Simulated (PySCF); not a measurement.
Compound: maleonitrile, C₄H₂N₂.
SMILES with atom numbers: `[N:1]#[C:2]/[CH:3]=[CH:4]\[C:5]#[N:6]` (hydrogens: H7 on C3; H8 on C4)

Structure used (PBE0-D3(BJ)/def2-SVP), in Å, numbered top down from 1:
```
atom  x, y, z in Å
N1     2.0723    1.5947    0.3932
C2     1.4417    0.6439    0.1875
C3     0.7013   -0.5445   -0.0697
C4    -0.6436   -0.6032   -0.1185
C5    -1.5007    0.5160    0.0819
N6    -2.2239    1.4082    0.2406
H7     1.2841   -1.4548   -0.2358
H8    -1.1313   -1.5602   -0.3237
```

Jobs on this species (8 atoms, 40 electrons) with PySCF (density fitting). Hardware of each: one thread of an Arm Neoverse N1, shared host. Times come from a shared host and carry two figures at best.

| level and settings | work | basis functions | SCF cycles | wall time |
| --- | --- | --- | --- | --- |
| B3LYP/def2-TZVP | spin–spin couplings from 8 perturbed nuclei | 198 | ? | ? |
| CAM-B3LYP/pcJ-1 | spin–spin couplings from 8 perturbed nuclei | 182 | ? | ? |
| BHandHLYP/pcJ-1 | spin–spin couplings from 8 perturbed nuclei | 182 | 12 | 45 s |
| B3LYP/aug-cc-pVTZ-J | spin–spin couplings from 8 perturbed nuclei | 316 | 14 | 96 s |
| B3LYP/6-31G-J | spin–spin couplings from 8 perturbed nuclei | 80 | 14 | 17 s |
| delta-SCF UKS SCAN, pcX-2 on the ionised atom, pcseg-1 elsewhere, spin-free X2C | ΔSCF core ionisation, 3 holes | 125 | 69 | 21 s |
| B3LYP/pcJ-1 | spin–spin couplings from 8 perturbed nuclei | 182 | 13 | 43 s |
| PBE0/pcSseg-1 | shieldings, charges and field gradients | 112 | 13 | 14 s |
| PBE0-D3(BJ)/def2-SVP, grid level 1 | geometry optimisation from an MMFF94s start | 94 | 26 | 20 s |

**Question.** Fill in the missing figures.

**Answer.** 
- B3LYP/def2-TZVP; spin–spin couplings from 8 perturbed nuclei: 47 s, 13 SCF cycles
- CAM-B3LYP/pcJ-1; spin–spin couplings from 8 perturbed nuclei: 56 s, 12 SCF cycles

**Question.** What do all jobs in the table cost together?

**Answer.** About 6.0 min; the longest takes about 27 % of that, and about 6.9 times as long as the shortest.
